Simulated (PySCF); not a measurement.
Isomers of C3H4ClF and their computed core-level spectra.

Level of theory: delta-SCF UKS SCAN, pcX-2 on the ionised atom, pcseg-1 elsewhere, spin-free X2C (PySCF). Geometries: GFN2-xTB; isolated species, one conformer each.

Line lists (1s up to Mg, 2p3/2 beyond; areas count atoms within a level, one atom standing for each set equivalent by bonding):
1. C 1s: 291.16 (area 1), 292.79 (area 1), 293.22 (area 1) eV; F 1s: 693.36 eV; Cl 2p3/2: 205.81 eV
2. C 1s: 290.88 (area 1), 291.34 (area 1), 294.94 (area 1) eV; F 1s: 693.26 eV; Cl 2p3/2: 206.06 eV
3. C 1s: 291.54 (area 1), 291.84 (area 1), 293.13 (area 1) eV; F 1s: 693.10 eV; Cl 2p3/2: 206.64 eV

Structures:
A. `F/C=C/CCl`
B. `C/C(=C\Cl)F`
C. `C=C[C@H](F)Cl`

Q: Which list belongs to which compound?

A: 
- 1 = A: another candidate has the same counts of sites, so positions decide. C 1s: 291.16 alkene CH carbon, 292.79 sp3 C–Cl carbon, 293.22 vinylic C–F carbon; F 1s: 693.36 vinyl fluorine; Cl 2p3/2: 205.81 alkyl chlorine.
- 2 = C: another candidate has the same counts of sites, so positions decide. C 1s: 290.88 terminal =CH2 carbon, 291.34 alkene CH carbon, 294.94 sp3 C–F carbon; F 1s: 693.26 alkyl fluorine; Cl 2p3/2: 206.06 chlorine on a fluorinated carbon.
- 3 = B: another candidate has the same counts of sites, so positions decide. C 1s: 291.54 allylic carbon, 291.84 vinylic C–Cl carbon, 293.13 vinylic C–F carbon; F 1s: 693.10 vinyl fluorine; Cl 2p3/2: 206.64 vinyl chlorine.

For 2p shells one spin-free hole was relaxed; a mean-field spin–orbit operator and the ground-state splitting of the three 2p orbitals were then diagonalised within the shell. The shell's mean is (2 × 2p3/2 + 2p1/2)/3, and the degeneracies 2j + 1 give areas of 2:1.

Run times: 3 timed runs behind this (inputs of 9 atoms) took 24 to 54 s of wall time each, on one thread of Arm Neoverse N1 or Arm Neoverse V2 (where recorded). Some hosts were shared, so the times are rough.
